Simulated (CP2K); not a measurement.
**SiH2O (oxosilane) at GFN2-xTB**

Aim: the energy change on altering one bond length of SiH2O (oxosilane) at GFN2-xTB, from 2 runs. 

The results are computed with CP2K 2026.2.

1 further run of the same task is left out (it didn't finish). Runs told in other sessions of the task aren't counted.

## Step 1: The structure to begin with

The species is SiH2O (4 atoms), meant as a singlet with charge 0. As SMILES, `O=[SiH2]`. The coordinates come from a PBE0-D4/def2-TZVP relaxation.

Bond lengths: O1–Si2 1.516 Å, Si2–H3 1.485 Å, Si2–H4 1.486 Å. Angles: O1–Si2–H3 124.0°, O1–Si2–H4 124.0°, H3–Si2–H4 111.9°.

## Step 2: The energy at GFN2-xTB

Input file molecule.xyz:

```xyz
4

O     -0.283200     0.413500     1.469500
Si    -0.006700     0.009800     0.034900
H      0.439900    -1.346000    -0.376200
H     -0.150000     0.922700    -1.128300
```

Input file mol.inp:

```
&GLOBAL
   PROJECT mol
   RUN_TYPE ENERGY
   PRINT_LEVEL MEDIUM
&END GLOBAL

&FORCE_EVAL
   METHOD QS
   &DFT
      CHARGE 0
      MULTIPLICITY 1
      &QS
         METHOD XTB
         EPS_DEFAULT 1.0E-10
         &XTB
            GFN_TYPE TBLITE
            &TBLITE
               METHOD GFN2
            &END TBLITE
            CHECK_ATOMIC_CHARGES F
         &END XTB
      &END QS
      &POISSON
         PERIODIC NONE
         POISSON_SOLVER ANALYTIC
      &END POISSON
      &SCF
         SCF_GUESS ATOMIC
         EPS_SCF 1.0E-07
         MAX_SCF 150
         ADDED_MOS 4
         &DIAGONALIZATION
            ALGORITHM STANDARD
         &END DIAGONALIZATION
         &MIXING
            METHOD DIRECT_P_MIXING
            ALPHA 0.4
         &END MIXING
         &SMEAR ON
            METHOD FERMI_DIRAC
            ELECTRONIC_TEMPERATURE [K] 300
         &END SMEAR
      &END SCF
      &PRINT
         &MOMENTS
            PERIODIC F
            REFERENCE COM
            MAX_MOMENT 1
         &END MOMENTS
         &MO ON
            ENERGIES T
            OCCUPATION_NUMBERS T
            NDIGITS 6
            &EACH
               QS_SCF 0
            &END EACH
            ADD_LAST NUMERIC
         &END MO
         &HIRSHFELD OFF
         &END HIRSHFELD
      &END PRINT
   &END DFT
   &SUBSYS
      &CELL
         ABC [angstrom] 8.7 10.3 10.6
         PERIODIC NONE
      &END CELL
      &TOPOLOGY
         COORD_FILE_NAME molecule.xyz
         COORD_FILE_FORMAT XYZ
         &CENTER_COORDINATES
         &END CENTER_COORDINATES
      &END TOPOLOGY
   &END SUBSYS
&END FORCE_EVAL
```

Launch:

```bash
$ OMP_NUM_THREADS=1 cp2k.psmp -i mol.inp > mol.out 2>&1
```

Standard output:

```text
CP2K| version string:                                       CP2K version 2026.2
[...]
 GLOBAL| Method name                                                        CP2K
[...]
 GLOBAL| Run type                                                         ENERGY
[...]
                             - Atoms:                                          4
[...]
                             - Spherical basis functions:                     15
[...]
 Number of electrons:                                                         12
[...]
  *** SCF run converged in    18 steps ***
[...]
  Fermi energy:                                                -0.28371477828002
[...]
 TB_DIPOLE| Moment [Debye]          0.39525839      -0.57715660      -2.05036256
 TB_DIPOLE| Derivative [a.u.]       0.00000000       0.00000000       0.00000000
[...]
 ENERGY| Total FORCE_EVAL ( QS ) energy [hartree]             -6.868807292069700
[...]
```

Wall time 0.78 s (1 thread of AMD EPYC 9B45 (Zen 5), shared host); peak memory 0.19 GiB.

## Step 3: The distorted shape at the same level

Input file molecule.xyz:

```xyz
4

O     -0.168565    -0.316790     2.400022
Si     0.107935    -0.720490     0.965422
H      0.554535    -2.076290     0.554322
H     -0.150000     0.922700    -1.128300
```

Input file job.inp:

```
&GLOBAL
    PROJECT_NAME job
    RUN_TYPE ENERGY
    PRINT_LEVEL MEDIUM
&END GLOBAL

&FORCE_EVAL
    METHOD QS
    &DFT
        CHARGE 0
        MULTIPLICITY 1
        &QS
            METHOD XTB
            EPS_DEFAULT 1.0E-10
            &XTB
                GFN_TYPE TBLITE
                &TBLITE
                    METHOD GFN2
                &END TBLITE
                CHECK_ATOMIC_CHARGES F
            &END XTB
        &END QS
        &POISSON
            PERIODIC NONE
            POISSON_SOLVER ANALYTIC
        &END POISSON
        &SCF
            SCF_GUESS ATOMIC
            EPS_SCF 1.0E-07
            MAX_SCF 150
            ADDED_MOS 4
            &DIAGONALIZATION
                ALGORITHM STANDARD
            &END DIAGONALIZATION
            &MIXING
                METHOD DIRECT_P_MIXING
                ALPHA 0.4
            &END MIXING
            &SMEAR ON
                METHOD FERMI_DIRAC
                ELECTRONIC_TEMPERATURE [K] 300
            &END SMEAR
        &END SCF
        # extra output
        &PRINT
            &MOMENTS
                PERIODIC F
                REFERENCE COM
                MAX_MOMENT 1
            &END MOMENTS
            &MO ON
                ENERGIES T
                OCCUPATION_NUMBERS T
                NDIGITS 6
                &EACH
                    QS_SCF 0
                &END EACH
                ADD_LAST NUMERIC
            &END MO
            &HIRSHFELD OFF
            &END HIRSHFELD
        &END PRINT
    &END DFT
    # structure
    &SUBSYS
        &CELL
            ABC [angstrom] 8.7 11 11.5
            PERIODIC NONE
        &END CELL
        &TOPOLOGY
            COORD_FILE_NAME molecule.xyz
            COORD_FILE_FORMAT XYZ
            &CENTER_COORDINATES
            &END CENTER_COORDINATES
        &END TOPOLOGY
    &END SUBSYS
&END FORCE_EVAL
```

Launch:

```bash
$ OMP_NUM_THREADS=1 cp2k.psmp job.inp > job.out
```

Standard output:

```text
CP2K| version string:                                       CP2K version 2026.2
[...]
 GLOBAL| Method name                                                        CP2K
[...]
 GLOBAL| Run type                                                         ENERGY
[...]
                             - Atoms:                                          4
[...]
                             - Spherical basis functions:                     15
[...]
 Number of electrons:                                                         12
[...]
  *** SCF run converged in    24 steps ***
[...]
  Fermi energy:                                                -0.33492869594080
[...]
 TB_DIPOLE| Moment [Debye]          0.66324011      -2.07324392      -0.44736957
 TB_DIPOLE| Derivative [a.u.]       0.00000000       0.00000000       0.00000000
[...]
 ENERGY| Total FORCE_EVAL ( QS ) energy [hartree]             -6.761710524784283
[...]
```

It took 0.76 s on 1 thread of AMD EPYC 9B45 (Zen 5), shared host; peak memory 0.19 GiB.

## Step 4: What came out

Level: GFN2-xTB.

| quantity | value |
| --- | --- |
| first shape: total energy | -6.86881 Eh |
| first shape: dipole moment (from atomic charges alone) | 2.17 D |
| first shape: HOMO energy | -11.53 eV |
| first shape: LUMO energy | -6.81 eV |
| first shape: HOMO–LUMO gap | 4.72 eV |
| first shape: dispersion energy | -3.41 kJ/mol |
| distorted shape: total energy | -6.76171 Eh |
| distorted shape: dipole moment (from atomic charges alone) | 2.22 D |
| distorted shape: HOMO energy | -10.33 eV |
| distorted shape: LUMO energy | -8.20 eV |
| distorted shape: HOMO–LUMO gap | 2.13 eV |
| distorted shape: dispersion energy | -4.24 kJ/mol |
| energy change with the Si2–H4 bond stretched from 1.486 to 2.674 Å | 2.914 eV |

One bond (distorted shape) is far stretched, which a spin-restricted single reference describes badly. With the Si2–H4 bond stretched from 1.486 to 2.674 Å the energy rises by 2.91 eV (67 kcal/mol). The first shape isn't relaxed at this level, so the change isn't measured from a minimum. A restricted reference can't describe the breaking bond well at this length. The dipole (first shape) comes from point charges on the atoms alone, without atomic dipoles, so it is partial. The dipole (distorted shape) comes from point charges on the atoms alone, without atomic dipoles, so it is partial.
